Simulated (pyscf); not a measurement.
Concerted two-bond exchange: `[CH]1[CH2][O]1` [doublet] + `[OH2]` → `[OH][CH][CH2][OH]` [doublet]

Gas phase, doublet surface, charge 0. Bonds broken: C1–O3, O8–H9. Bonds formed: C1–O8, O3–H9. PySCF, gas phase, ωB97X-D3(BJ)/def2-SVP geometries.

Transition state (Å):

```xyz
9

C      0.7136    -0.6453     0.1603
C      1.0401     0.5105     0.9955
O      0.5822    -0.3142     2.0112
H     -1.6211    -0.4882     0.1665
H      1.3052    -1.5649     0.2019
H      2.1182     0.7630     1.0378
H      0.4525     1.4306     0.8037
O     -1.0837    -1.1801     0.5781
H     -0.7353    -0.8158     1.4735
```

One imaginary mode, 853i cm⁻¹; descent along it reached the two sides named, in the forms told below.

```tsv
bond	change	reactant side (Å)	saddle	product side
C1–O3	breaks	1.360	1.885	2.439
O8–H9	breaks	0.968	1.027	2.8
C1–O8	forms	3.2	1.921	1.366
O3–H9	forms	2.145	1.509	0.965
```

Electronic energies relative to the separated reactants (kcal/mol):

| level | barrier | reaction energy | reverse barrier |
|---|---|---|---|
| ωB97X-D3(BJ)/def2-TZVP | 45.7 | -37.4 | 83.0 |
| PBE/def2-TZVP | 35.5 | -35.3 | 70.8 |
| r²SCAN/def2-TZVP | 38.3 | -37.2 | 75.5 |
| B3LYP-D3(BJ)/def2-TZVP | 40.0 | -37.8 | 77.9 |
| PBE0-D3(BJ)/def2-TZVP | 42.3 | -38.4 | 80.6 |
| M06-2X/def2-TZVP | 48.3 | -37.0 | 85.3 |
| ωB97M-D3(BJ)/def2-TZVP | 44.2 | -37.6 | 81.8 |
| HF/def2-TZVP | 63.7 | -36.2 | 100.0 |

With ωB97M-D3(BJ)/def2-TZVP energies and thermal terms (ideal gas, 1 atm, RRHO with modes under 100 cm⁻¹ raised to 100, one conformer, R ln 2 for chiral ones without a mode under 150 cm⁻¹), in kcal/mol:

```csv
T (K),ΔH‡,ΔG‡,ΔH,ΔG
298,43.9,54.8,-34.4,-23.8
600,43.9,65.9,-34.2,-13.1
900,44.4,76.8,-33.4,-2.7
1200,45.1,87.5,-32.4,+7.3
```

On the reactant side the descent ends in a complex, 4.7 kcal/mol under the separated species and 50.4 kcal/mol under the saddle at ωB97X-D3(BJ)/def2-TZVP. On the product side the descent ends in a point that may be a rotor saddle (no frequency run), 2.9 kcal/mol over the lowest minimum found and 80.2 kcal/mol under the saddle at ωB97X-D3(BJ)/def2-TZVP. The same reactants have a lower exit, to oxirane + OH• (barrier +14.3 kcal/mol at ωB97M-D3(BJ)/def2-TZVP, against +44.2 kcal/mol here). cyclic C₂H₃O (SMILES [CH]1CO1) [doublet] lies 42.3 kcal/mol over its isomer H₃C–C•=O (electronic energy, ωB97M-D3(BJ)/def2-TZVP). One saddle was located; it need not be the lowest between these sides.
